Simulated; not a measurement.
System: 1T (CdI2-type) TiSe₂ (undistorted form, which takes a superstructure on cooling). Method: r²SCAN (plane waves, PAW).

Run with plane-wave cutoff 600 eV, 12×12×8 k mesh (along the axes of the cell as run), Fermi–Dirac smearing 0.1 eV, finite displacements, no spin polarisation, scalar-relativistic PAW data made under PBE.

Computed at the level's own relaxed cell.

Space group P-3m1 (No. 164); a = b = 3.5614 Å, c = 6.3135 Å, α = β = 90.00°, γ = 120.00°

```csv
atom,site,symmetry,x,y,z
Ti,1a,-3m.,0.0000,0.0000,0.0000
Se,2d,3m.,0.3333,0.6667,0.2404
```

Harmonic phonon frequencies (cm⁻¹; i marks an imaginary mode):

| q point | frequencies |
|---|---|
| Γ | 0 0 0 139 139 142 142 199 298 |
| M | 40 95 118 141 143 166 193 194 312 |
| A | 21 21 35 140 140 141 141 195 312 |

No imaginary mode appears at these points.

Note: the cell comes from a level without a dispersion term, which matters for the spacing of layers, chains or molecules; the cell has widely spaced layers and the level no dispersion term, so their spacing and the moduli can rest on weak binding.

The program is a code for electronic structure.
